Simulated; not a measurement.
Basis-set extrapolation for `N=CCCl` (PBE0-D4/def2-TZVP geometry, frozen core). Multiplicity 1, RHF reference.

```json
{"": "HF", "def2-TZVPP": "-592.056091", "def2-QZVPP": "-592.074922"}
{"": "MP2 correlation", "def2-TZVPP": "-0.723105", "def2-QZVPP": "-0.778185"}
{"": "CCSD(T) correlation", "def2-TZVPP": "-0.793379", "def2-QZVPP": "not run"}
```

Energies in hartree. Use E(X) = E(∞) + A·exp(−7.88·√X) for Hartree–Fock and E(X) = E(∞) + B·X^(−2.97) for correlation, with X = 3 and 4, and add CCSD(T) minus MP2 of the smaller set to the MP2 limit.

Task: What is the CCSD(T) energy at the basis-set limit?

Result: HF limit: -592.074922 + (-0.018831) × 0.13774 = -592.07752. MP2 limit: -0.778185 + (-0.055080) × 0.74074 = -0.81898. Higher-order term: -0.793379 − (-0.723105) = -0.07027. Total: -592.96677 hartree, 73.6 kcal/mol below CCSD(T)/def2-TZVPP.

Wall times of runs on this molecule (8 atoms): PBE0-D4/def2-TZVPP single point, 2.6 s; PBE0-D4/def2-TZVP vibrational analysis, 96 s. They ran on 2 threads of Arm Neoverse V1. The hosts were shared, so the times are rough. The program was a development build.
